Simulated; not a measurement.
HgI2 in space group P4_2/nmc (No. 137; Hg on 2b, I on 4d), DFT-r²SCAN with PAW potentials, all energies at zero smearing, with the estimated change up to a 700 eV cutoff added, with one set of potentials and settings (totals compare only within such a set). Cell of 6 atoms (2 Hg, 4 I): -57769.924 eV.

```
element            reference phase  E (eV/atom)
-------  -------------------------  -----------
Hg        P-1, 3 atoms in the cell  -13827.8306
I        Cmce, 4 atoms in the cell   -7528.0245
```

Formation energy per atom, worked out: (-57769.924 − 2×(-13827.8306) − 4×(-7528.0245))/6 = -0.361 eV/atom (-35 kJ per mol of atoms), at 0 K, without zero-point energy or fitted corrections.

Measured, for comparison: ΔH_f (eV/atom) -0.36 [room temperature; 298 K; as given in CRC Handbook of Chemistry and Physics, Standard Thermodynamic Properties of Chemical Substances] against -0.36. The calculation is for a static lattice.

The workflow started from a Materials Project entry (that database holds measured and hypothetical structures alike); the Crystallography Open Database files this formula in space group No. 137, but the cells were not matched. Its standing as an ambient phase is unchecked. The r²SCAN relaxation kept the symmetry of its start; its stability against distortions is not shown here. A crystal of weakly bound layers computed without a dispersion correction: the cell and the soft elastic constants depend strongly on that. The references are the lowest solids computed at this level, not always the standard phases. Spin–orbit coupling is left out wherever it is not named.

Potentials: the later of the program's two PAW sets.
